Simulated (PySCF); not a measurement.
From one molecule to another.

First species: C5H7N.
SMILES: `C/C(=N\[H])CC#C`

Second species: 2-methyl-3-butenenitrile, C5H7N.
SMILES: `C=C[C@@H](C)C#N`

Levels: PBE0/def2-SVPD for dipole moment, HOMO energy, LUMO energy, HOMO–LUMO gap, static isotropic polarisability and electronic spatial extent ⟨r²⟩ about the centre of nuclear charge; TDDFT PBE0/def2-SVPD for lowest singlet excitation; TDA PBE0/def2-SVPD for lowest triplet excitation (Tamm–Dancoff); GFN2-xTB for rotational constant A and rotational constant C. Geometries: GFN2-xTB. Each structure is a single optimised conformer of the isolated species, non-relativistic unless stated; the electronic structure was computed with PySCF and density fitting.

The conformers computed, where there is a choice (atom-mapped SMILES and torsion angles):
- `[H]/[N:6]=[C:4](/[CH2:3][C:2]#[CH:1])[CH3:5]`: C2–C3–C4–C5 -59°
- `[CH2:1]=[CH:2][C@@H:3]([CH3:4])[C:5]#[N:6]`: C1–C2–C3–C4 118°

| property | column X | column Y |
| --- | --- | --- |
| dipole moment | 2.14 D | 4.05 D |
| HOMO energy | -7.37 eV | -8.24 eV |
| LUMO energy | -0.16 eV | -0.43 eV |
| HOMO–LUMO gap | 7.21 eV | 7.81 eV |
| lowest singlet excitation | 5.33 eV | 7.36 eV |
| lowest triplet excitation (Tamm–Dancoff) | 4.52 eV | 4.46 eV |
| static isotropic polarisability | 65.0 au | 63.4 au |
| electronic spatial extent ⟨r²⟩ about the centre of nuclear charge | 632 bohr² | 639 bohr² |
| rotational constant A | 6.936 GHz | 5.463 GHz |
| rotational constant C | 2.035 GHz | 1.967 GHz |

(1) Which column belongs to which species?

(2) How does each property change from the first species to the second?

## Answers

(1) Column X is the first species and column Y the second. The first has 13 atoms and 44 electrons, the second 13 and 44.

(2) dipole moment +1.91 D; HOMO energy -0.87 eV; LUMO energy -0.27 eV; HOMO–LUMO gap +0.60 eV; lowest singlet excitation +2.03 eV; lowest triplet excitation (Tamm–Dancoff) -0.06 eV; static isotropic polarisability -1.6 au; electronic spatial extent ⟨r²⟩ about the centre of nuclear charge +7 bohr²; rotational constant A -1.473 GHz; rotational constant C -0.068 GHz.

On the first: In atomic units the dipole is 0.84 e·bohr (1 au = 2.5417 D). The vertical singlet–triplet gap S1 − T1 is 0.81 eV (TDDFT singlet less Tamm–Dancoff triplet; S1: HOMO→LUMO, weight 0.91; T1: HOMO→LUMO, weight 0.86).

On the second: The polarisability is 9.40 Å³ as a volume (1 au = 0.148185 Å³), or 1.44 au for each of the 44 electrons.

Time and hardware: of two timed runs behind this (TDDFT PBE0/def2-SVPD; inputs of 13 atoms), the shorter took 21 s of wall time and the longer 25 s, on one thread of Arm Neoverse V2 (where recorded). Some hosts were shared, so the times are rough.
